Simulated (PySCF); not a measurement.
Reading a saddle point

A first-order saddle point of CH₅NO₂S, closed shell, PBE0-D4/def2-TZVP, with one imaginary mode of 1450i cm⁻¹:

```
10
angstrom
H -1.2608 0.2941 0.3390
O -0.2955 0.4226 1.0533
C 0.6810 0.1020 0.2957
S 2.3100 0.1734 0.9739
N 0.4932 -0.2689 -0.9363
H -0.8292 -0.1997 -1.1152
O -1.8785 0.0741 -0.6909
H 1.9006 0.6053 2.1759
H 1.3081 -0.4933 -1.4844
H -2.4288 -0.7096 -0.6111
```

Program: PySCF 2.14 with density fitting (its default auxiliary sets; JK sets also for MP2 and CCSD(T)). Basis: def2-TZVPP and def2-QZVPP. Cores are frozen in the correlated methods. Extrapolation: Hartree–Fock as exp(−7.88 √X), correlation as X^−2.97.

(1) Which contacts change along the imaginary mode, and what lies on either side? (Judge from chemistry; the calculation decides.)

(2) Which side is lower, and how far does the saddle lie above each? (Judge from chemistry; the value comes from the calculation.)

The T1 diagnostic stays at or below 0.015.

## Answers

(1) Computed: The step is CH₃NOS ([NH][C]([OH])[SH]) + H₂O → CH₃NOS ([NH2][C]([O])[SH]) + H₂O, with the molecules in contact on both sides. Shortening one way: H1–O7, N5–H6; lengthening the same way: H1–O2, H6–O7.
| pair | one side (Å) | saddle (Å) | other side (Å) |
| --- | --- | --- | --- |
| H1–O7 | 1.69 | 1.22 | 0.97 |
| N5–H6 | 1.86 | 1.34 | 1.02 |
| H1–O2 | 1.00 | 1.21 | 1.91 |
| H6–O7 | 0.98 | 1.16 | 1.98 |

(2) Computed: The side with H1–O7, N5–H6 short is lower by 0.516 eV; the saddle lies 1.014 eV above it and 0.499 eV above the other (CCSD(T) at an estimated basis limit (MP2 extrapolated from triple and quadruple zeta, plus CCSD(T) − MP2 in triple zeta); electronic energies).

Labels in which every atom is bracketed show which atoms are joined, not bond orders.

For scale, one of the runs: CCSD(T)/def2-TZVPP, 236 basis functions, launched by `OMP_NUM_THREADS=4 python run.py`. The run took 20 min on 4 CPU threads of an Arm Neoverse V2 (shared host), with 5.2 GiB of host memory at its peak.
